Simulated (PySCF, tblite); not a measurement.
# C2H6S: deprotonation, part 2 of 2

tblite 0.8.0 and PySCF 2.14.0. Atoms count from 0. The steps go on from the part before.

## 14. Optimising the geometry with GFN2-xTB

This step treats C2H5S−, `C[CH-]S`.

Job settings and geometry (Å):

```
{"job": {"kind": "relax", "xc": "GFN2-xTB", "basis": "xTB"}, "charge": -1, "multiplicity": 1}
C     -0.792700     0.514600     0.101400
C      0.109300    -0.649800    -0.126900
S      1.759200    -0.501500     0.712700
H     -1.787900     0.347700    -0.389400
H     -0.398000     1.436600    -0.323600
H     -0.987300     0.706900     1.168700
H      0.277100    -0.856900    -1.185000
H      2.167400     0.605100     0.032400
```

What it wrote:

```text
step      E/eV     max force
  0    -277.12952    2.411
  1    -277.26072    1.434
  2    -277.36059    0.655
  3    -277.37502    0.494
  4    -277.38862    0.218
  5    -277.39149    0.191
  6    -277.39892    0.245
  7    -277.40353    0.246
  8    -277.40825    0.169
  9    -277.41114    0.153
 10    -277.41382    0.135
 11    -277.41580    0.121
 12    -277.41721    0.099
 13    -277.41806    0.095
 14    -277.41870    0.081
 15    -277.41950    0.103
 16    -277.42043    0.098
 17    -277.42106    0.061
 18    -277.42137    0.049
 19    -277.42161    0.046
 20    -277.42195    0.060
 21    -277.42241    0.070
 22    -277.42290    0.063
 23    -277.42334    0.058
 24    -277.42377    0.072
 25    -277.42428    0.084
 26    -277.42479    0.076
 27    -277.42515    0.056
 28    -277.42544    0.058
 29    -277.42573    0.049
 30    -277.42597    0.050
 31    -277.42611    0.040
 32    -277.42618    0.026
 33    -277.42624    0.021
 34    -277.42629    0.025
 35    -277.42635    0.029
 36    -277.42640    0.026
 37    -277.42646    0.022
 38    -277.42652    0.025
 39    -277.42659    0.024
 40    -277.42664    0.020
 41    -277.42668    0.018
 42    -277.42672    0.017
 43    -277.42677    0.022
 44    -277.42683    0.027
 45    -277.42691    0.028
 46    -277.42699    0.024
 47    -277.42705    0.021
 48    -277.42708    0.012
 49    -277.42709    0.009
```

Along the way: (not every step is listed)

```tsv
step	energy from step 0 (eV)	largest force (eV/Å)
0	0.0000	2.4114
1	-0.1312	1.4339
2	-0.2311	0.6550
3	-0.2455	0.4937
4	-0.2591	0.2176
5	-0.2620	0.1906
6	-0.2694	0.2454
7	-0.2740	0.2460
8	-0.2787	0.1693
11	-0.2863	0.1208
14	-0.2892	0.0814
17	-0.2915	0.0615
20	-0.2924	0.0599
23	-0.2938	0.0578
26	-0.2953	0.0764
29	-0.2962	0.0487
32	-0.2967	0.0260
35	-0.2968	0.0286
38	-0.2970	0.0249
41	-0.2972	0.0180
44	-0.2973	0.0274
45	-0.2974	0.0276
46	-0.2975	0.0243
47	-0.2975	0.0212
48	-0.2976	0.0117
49	-0.2976	0.0085
```

Close pairs (by a distance rule), those that changed most:

```tsv
bond	before (Å)	after (Å)	change (Å)
C1–S2	1.857	1.752	-0.105
S2–H7	1.362	1.432	+0.071
C0–H3	1.122	1.098	-0.024
C0–C1	1.490	1.514	+0.024
C0–H4	1.089	1.111	+0.022
C1–H6	1.091	1.108	+0.017
C0–H5	1.102	1.094	-0.008
```

The final coordinates are the input of the step that follows.

## 15. Vibrational analysis with GFN2-xTB

Job settings and geometry (Å):

```
{"job": {"kind": "ir", "xc": "GFN2-xTB", "basis": "xTB"}, "charge": -1, "multiplicity": 1}
C     -0.823463     0.515765     0.081042
C      0.087127    -0.675090    -0.131625
S      1.651343    -0.486317     0.634043
H     -1.826158     0.284102    -0.302928
H     -0.503914     1.460041    -0.410142
H     -0.911925     0.728911     1.150611
H      0.240151    -0.850420    -1.215150
H      2.433929     0.625736     0.184488
```

What it wrote:

```text
mode    cm-1     km/mol
  1     199.8     27.46
  2     285.1     54.54
  3     407.0     71.53
  4     506.0    230.04
  5     727.3     70.34
  6     867.6     16.50
  7     976.9     20.82
  8    1059.8     13.00
  9    1069.4     10.65
 10    1298.5     53.13
 11    1390.7     96.16
 12    1495.3    645.63
 13    1526.2    430.98
 14    1533.7      6.97
 15    2674.5    241.56
 16    2722.4    308.20
 17    2886.5    208.79
 18    2943.1     89.24
ZPE 146.961  H(298)-E 161.644  G(298)-E 77.332 kJ/mol  S 282.78 J/(mol K)
```

Which atoms move in the most intense modes:

```tsv
cm⁻¹	km/mol	atoms
506	230.0	H7 34 %, C1 26 %, S2 20 %, H6 13 %
1391	96.2	H3 29 %, H5 28 %, H4 24 %, C0 15 %
1495	645.6	H7 53 %, H5 19 %, H3 18 %
1526	431.0	H7 33 %, H3 24 %, H5 24 %, H4 14 %
2674	241.6	H4 87 %
2722	308.2	H6 88 %
2886	208.8	H3 92 %
2943	89.2	H5 92 %
```

## 16. Geometry optimisation at PBE0-D3(BJ)/ma-def2-SVP

This step treats C₂H₅S−, `C[CH-]S`.

Settings changed since step 15:

```diff
@@ -1,2 +1,2 @@
-{"job": {"kind": "ir", "xc": "GFN2-xTB", "basis": "xTB"}, "charge": -1, "multiplicity": 1}
+{"job": {"xc": "PBE0", "basis": "ma-def2-SVP", "d3": "d3bj", "grid": 1, "kind": "geom"}, "charge": -1, "multiplicity": 1}
 C     -0.823463     0.515765     0.081042
```

What it wrote:

```text
step   0  E = -476.95604193  max force = 0.012068
step   1  E = -476.95781228  max force = 0.006038
step   2  E = -476.95828888  max force = 0.004939
step   3  E = -476.95840527  max force = 0.003349
step   4  E = -476.95848747  max force = 0.000687
step   5  E = -476.95849323  max force = 0.000344
optimisation converged
```

Wall time 17 s (1 thread of Arm Neoverse N1, shared host).

Along the way:

```tsv
step	energy from step 0 (eV)	largest force component (eV/Å)
0	0.0000	0.6206
1	-0.0482	0.3105
2	-0.0611	0.2540
3	-0.0643	0.1722
4	-0.0665	0.0353
5	-0.0667	0.0177
```

Distances of close pairs at the start and the end, largest changes first:

```tsv
bond	before (Å)	after (Å)	change (Å)
C0–H4	1.111	1.128	+0.016
C0–H5	1.094	1.107	+0.013
S2–H7	1.432	1.422	-0.011
C0–H3	1.098	1.109	+0.010
C0–C1	1.514	1.505	-0.009
C1–S2	1.752	1.745	-0.007
C1–H6	1.108	1.105	-0.003
```

The next job starts from the end point, and lists it.

```tsv
at the end point	value
point group (found at 0.08 Å tolerance)	C1
rotational constants (GHz, main isotopes)	33.832, 5.570, 5.123
```

## 17. Harmonic vibrations (C2H5S−, C[CH-]S, multiplicity 1): PBE0-D3(BJ)/ma-def2-SVP

Job settings and geometry (Å):

```
{"job": {"xc": "PBE0", "basis": "ma-def2-SVP", "d3": "d3bj", "grid": 2, "kind": "hessian"}, "charge": -1, "multiplicity": 1}
C     -0.803516     0.500879     0.103772
C      0.133048    -0.658230    -0.105602
S      1.714936    -0.459557     0.604054
H     -1.805016     0.288591    -0.321710
H     -0.475027     1.479942    -0.349241
H     -0.953279     0.713354     1.179784
H      0.199643    -0.958940    -1.167267
H      2.330534     0.692892     0.044021
```

What it wrote:

```text
coarse grid: 6896 points
cycle   1  E = -476.8190792291  dE =  9.346e-02  |g| = 5.001e-01  |ddm| = 2.892e+00
cycle   2  E = -476.5779851680  dE =  2.411e-01  |g| = 9.879e-01  |ddm| = 2.882e+01
cycle   3  E = -476.9074222180  dE = -3.294e-01  |g| = 1.091e-01  |ddm| = 2.715e+01
cycle   4  E = -476.9104648897  dE = -3.043e-03  |g| = 4.002e-02  |ddm| = 3.385e-01
cycle   5  E = -476.9109376184  dE = -4.727e-04  |g| = 5.180e-03  |ddm| = 2.358e-01
cycle   6  E = -476.9109466583  dE = -9.040e-06  |g| = 9.522e-04  |ddm| = 7.157e-02
final grid: 61024 points
cycle   7  E = -476.9584815266  dE = -7.553e-06  |g| = 7.044e-03  |ddm| = 3.827e-02
cycle   8  E = -476.9584642783  dE =  1.725e-05  |g| = 1.044e-02  |ddm| = 4.197e-02
cycle   9  E = -476.9584949250  dE = -3.065e-05  |g| = 1.265e-03  |ddm| = 2.659e-02
cycle  10  E = -476.9584954178  dE = -4.928e-07  |g| = 1.487e-04  |ddm| = 6.361e-03
cycle  11  E = -476.9584954241  dE = -6.245e-09  |g| = 3.459e-05  |ddm| = 6.015e-04
cycle  12  E = -476.9584954245  dE = -4.629e-10  |g| = 1.537e-05  |ddm| = 2.995e-04
cycle  13  E = -476.9584954246  dE = -8.095e-11  |g| = 2.658e-06  |ddm| = 9.889e-05
converged SCF energy = -476.9584954246

mode    cm-1
  1     236.4
  2     294.9
  3     449.0
  4     625.4
  5     787.8
  6     899.9
  7    1002.7
  8    1031.4
  9    1096.3
 10    1282.1
 11    1352.7
 12    1423.4
 13    1455.6
 14    2062.7
 15    2763.7
 16    2991.8
 17    3037.2
 18    3057.9
ZPE 154.623  H(298)-E 168.761  G(298)-E 85.471 kJ/mol  S 279.36 J/(mol K)
```

Wall time 95 s (1 thread of Arm Neoverse N1, shared host); peak memory 1.2 GiB.

Zero-point energy 154.62 kJ/mol (xTB gave 146.96).

## 18. Single point (C₂H₅S−, C[CH-]S, multiplicity 1): wB97X-D3(BJ)/ma-def2-TZVP

Geometry: PBE0-D3(BJ)/ma-def2-SVP.

Settings changed since step 17:

```diff
@@ -1,2 +1,2 @@
-{"job": {"xc": "PBE0", "basis": "ma-def2-SVP", "d3": "d3bj", "grid": 2, "kind": "hessian"}, "charge": -1, "multiplicity": 1}
+{"job": {"kind": "sp", "xc": "wB97X", "basis": "ma-def2-TZVP", "d3": "d3bj", "grid": 2}, "charge": -1, "multiplicity": 1}
 C     -0.803516     0.500879     0.103772
```

What it wrote:

```text
coarse grid: 6896 points
cycle   1  E = -477.4122289219  dE =  9.747e-02  |g| = 3.959e-01  |ddm| = 2.027e+00
cycle   2  E = -477.4342604524  dE = -2.203e-02  |g| = 3.830e-01  |ddm| = 2.152e+00
cycle   3  E = -477.4733821884  dE = -3.912e-02  |g| = 4.538e-02  |ddm| = 1.103e+00
cycle   4  E = -477.4741249528  dE = -7.428e-04  |g| = 2.210e-02  |ddm| = 2.131e-01
cycle   5  E = -477.4743229375  dE = -1.980e-04  |g| = 6.628e-03  |ddm| = 7.829e-02
cycle   6  E = -477.4743649784  dE = -4.204e-05  |g| = 2.042e-03  |ddm| = 5.370e-02
cycle   7  E = -477.4743742849  dE = -9.307e-06  |g| = 8.601e-04  |ddm| = 2.623e-02
final grid: 61024 points
cycle   8  E = -477.4719338935  dE = -2.125e-05  |g| = 2.595e-03  |ddm| = 2.491e-02
cycle   9  E = -477.4719348967  dE = -1.003e-06  |g| = 2.094e-03  |ddm| = 9.427e-03
cycle  10  E = -477.4719359255  dE = -1.029e-06  |g| = 3.153e-04  |ddm| = 2.481e-03
cycle  11  E = -477.4719360272  dE = -1.017e-07  |g| = 1.958e-04  |ddm| = 1.850e-03
cycle  12  E = -477.4719360662  dE = -3.903e-08  |g| = 7.795e-05  |ddm| = 1.245e-03
cycle  13  E = -477.4719360839  dE = -1.762e-08  |g| = 2.427e-05  |ddm| = 1.272e-03
cycle  14  E = -477.4719360848  dE = -9.676e-10  |g| = 9.950e-06  |ddm| = 2.545e-04
converged SCF energy = -477.4719360848
```

Run time: 7.3 s. Hardware: 1 thread of Arm Neoverse N1, shared host; peak memory 0.56 GiB.

## 19. Single point (C2H5S radical): wB97X-D3(BJ)/ma-def2-TZVP

Geometry: PBE0-D3(BJ)/ma-def2-SVP, that of another charge or spin state.

Settings changed since step 18:

```diff
@@ -1,2 +1,2 @@
-{"job": {"kind": "sp", "xc": "wB97X", "basis": "ma-def2-TZVP", "d3": "d3bj", "grid": 2}, "charge": -1, "multiplicity": 1}
+{"job": {"kind": "sp", "xc": "wB97X", "basis": "ma-def2-TZVP", "d3": "d3bj", "grid": 2}, "charge": 0, "multiplicity": 2}
 C     -0.803516     0.500879     0.103772
```

What it wrote:

```text
final grid: 61024 points
cycle   1  E = -477.3963213575  dE = -2.566e-02  |g| = 2.608e-01  |ddm| = 6.663e-01
cycle   2  E = -477.4059296670  dE = -9.608e-03  |g| = 2.194e-01  |ddm| = 3.989e-01
cycle   3  E = -477.4313820655  dE = -2.545e-02  |g| = 1.260e-02  |ddm| = 2.017e-01
cycle   4  E = -477.4316350299  dE = -2.530e-04  |g| = 6.385e-03  |ddm| = 2.964e-02
cycle   5  E = -477.4317048612  dE = -6.983e-05  |g| = 2.072e-03  |ddm| = 1.653e-02
cycle   6  E = -477.4317187433  dE = -1.388e-05  |g| = 8.765e-04  |ddm| = 8.399e-03
cycle   7  E = -477.4317213882  dE = -2.645e-06  |g| = 4.474e-04  |ddm| = 3.176e-03
cycle   8  E = -477.4317223921  dE = -1.004e-06  |g| = 2.327e-04  |ddm| = 2.336e-03
cycle   9  E = -477.4317226709  dE = -2.788e-07  |g| = 1.173e-04  |ddm| = 1.163e-03
cycle  10  E = -477.4317227570  dE = -8.608e-08  |g| = 5.302e-05  |ddm| = 7.654e-04
cycle  11  E = -477.4317227743  dE = -1.728e-08  |g| = 2.713e-05  |ddm| = 3.444e-04
cycle  12  E = -477.4317227786  dE = -4.337e-09  |g| = 1.156e-05  |ddm| = 1.962e-04
converged SCF energy = -477.4317227786
```

It took 14 s on 1 thread of Arm Neoverse N1, shared host; peak memory 0.59 GiB.

## 20. Single point (C2H5S−, C[CH-]S, multiplicity 1): wB97X-D3(BJ)/ma-def2-TZVP in cyclohexane

Geometry: PBE0-D3(BJ)/ma-def2-SVP.

Settings changed since step 19:

```diff
@@ -1,2 +1,2 @@
-{"job": {"kind": "sp", "xc": "wB97X", "basis": "ma-def2-TZVP", "d3": "d3bj", "grid": 2}, "charge": 0, "multiplicity": 2}
+{"job": {"kind": "sp", "xc": "wB97X", "basis": "ma-def2-TZVP", "d3": "d3bj", "grid": 2, "solvent": "cyclohexane"}, "charge": -1, "multiplicity": 1}
 C     -0.803516     0.500879     0.103772
```

What it wrote:

```text
final grid: 61024 points
cycle   1  E = -477.5177136741  dE = -6.297e-04  |g| = 1.805e-02  |ddm| = 3.591e-01
cycle   2  E = -477.5177844537  dE = -7.078e-05  |g| = 1.480e-02  |ddm| = 7.243e-02
cycle   3  E = -477.5178456845  dE = -6.123e-05  |g| = 2.502e-03  |ddm| = 3.455e-02
cycle   4  E = -477.5178508355  dE = -5.151e-06  |g| = 1.116e-03  |ddm| = 2.483e-02
cycle   5  E = -477.5178518980  dE = -1.062e-06  |g| = 2.947e-04  |ddm| = 1.185e-02
cycle   6  E = -477.5178520513  dE = -1.533e-07  |g| = 1.125e-04  |ddm| = 4.570e-03
cycle   7  E = -477.5178520803  dE = -2.902e-08  |g| = 3.409e-05  |ddm| = 2.337e-03
cycle   8  E = -477.5178520818  dE = -1.488e-09  |g| = 1.248e-05  |ddm| = 4.691e-04
converged SCF energy = -477.5178520818
```

Wall time 6.8 s (1 thread of Arm Neoverse N1, shared host); peak memory 0.59 GiB.

## 21. Deprotonation: wB97X-D3(BJ)/ma-def2-TZVP

This step combines the energies above: geometries from PBE0-D3(BJ)/ma-def2-SVP, zero-point and thermal terms from PBE0-D3(BJ)/ma-def2-SVP.

Job settings and geometry (Å):

```
{"job": {"kind": "ac", "geom": {"xc": "PBE0", "basis": "ma-def2-SVP", "d3": "d3bj", "grid": 1}, "hess": 1, "level": {"xc": "wB97X", "basis": "ma-def2-TZVP", "d3": "d3bj", "solvents": ["cyclohexane"]}}, "charge": 0, "multiplicity": 1}
C     -0.808932     0.520682     0.106690
C      0.120023    -0.658427    -0.103907
S      1.741722    -0.493886     0.709518
H     -1.785419     0.333049    -0.368775
H     -0.394743     1.440456    -0.334924
H     -0.976336     0.708660     1.177505
H     -0.303140    -1.575835     0.333603
H      0.276719    -0.862738    -1.173991
H      2.155942     0.596108     0.027355
```

Output (the driver's rows laid out field by field):

```text
deprotonation site by site, wB97X-D3(BJ)/ma-def2-TZVP // PBE0-D3(BJ)/ma-def2-SVP

row 1
  formula                 C2H5S
  charge                  -1
  multiplicity            1
  smiles                  CC[S-]
  kept                    yes
  pieces                  1
  point_group             Cs
  atom                    2
  element                 S
  electronic              1523.72
  enthalpy                1501.59
  free_energy             1472.0
  solution                cyclohexane 1344.61
  share_gas               1.0
  share_solution          cyclohexane 1.0

row 2
  formula                 C2H5S
  charge                  -1
  multiplicity            1
  smiles                  C[CH-]S
  kept                    yes
  pieces                  1
  point_group             C1
  atom                    1
  element                 C
  electronic              1703.36
  enthalpy                1666.62
  free_energy             1635.48
  solution                cyclohexane 1520.08
  vertical_detachment_ev  1.094
  share_gas               2.288e-29
  share_solution          cyclohexane 1.815e-31
```

Wall time 6.9 min (1 thread of Arm Neoverse N1, shared host); peak memory 0.59 GiB.

Energy needed to remove a proton (kJ/mol, gas phase, 298 K for the thermal columns):

```tsv
site	product	electronic	enthalpy	free energy
S2	CC[S-]	1523.7	1501.6	1472.0
C1	C[CH-]S	1703.4	1666.6	1635.5
```

Free energies in a continuum (kJ/mol, same sign; the bare proton is left unsolvated, so these are no solution acidities or basicities): cyclohexane: S2 1344.6, C1 1520.1.

## 22. Outcome

This closing draws on all 2 parts.

| quantity | value |
| --- | --- |
| strongest single infrared mode (GFN2-xTB) | 2434 cm⁻¹, 137 km/mol |
| zero-point energy (GFN2-xTB) | 45.8 kcal/mol |
| point group | C1 |
| rotational constants (main isotopes) | 29.01, 5.26, 4.84 GHz |
| surface potential, least and greatest | -1.04 V and 1.10 V |
| ΔH of deprotonation, S2 (wB97X-D3(BJ)/ma-def2-TZVP) | 1501.6 kJ/mol |
| ΔH of deprotonation, C1 (wB97X-D3(BJ)/ma-def2-TZVP) | 1666.6 kJ/mol |

In words: No mode is imaginary among the 21: a minimum at this level. The strongest single mode, at 2434 cm⁻¹, moves mainly H8. GFN2-xTB is a fitted tight-binding method: band positions and strengths are rough. Its intensities can rank the bands wrongly. Over 3 steps the energy fell by 0.028 eV; of the close pairs, S2–H8 changed most, 1.332 to 1.351 Å (PBE0/ma-def2-SVP). At wB97X-D3(BJ)/ma-def2-TZVP the ΔH of deprotonation runs from 1501.6 kJ/mol (S2) to 1666.6 kJ/mol (C1).
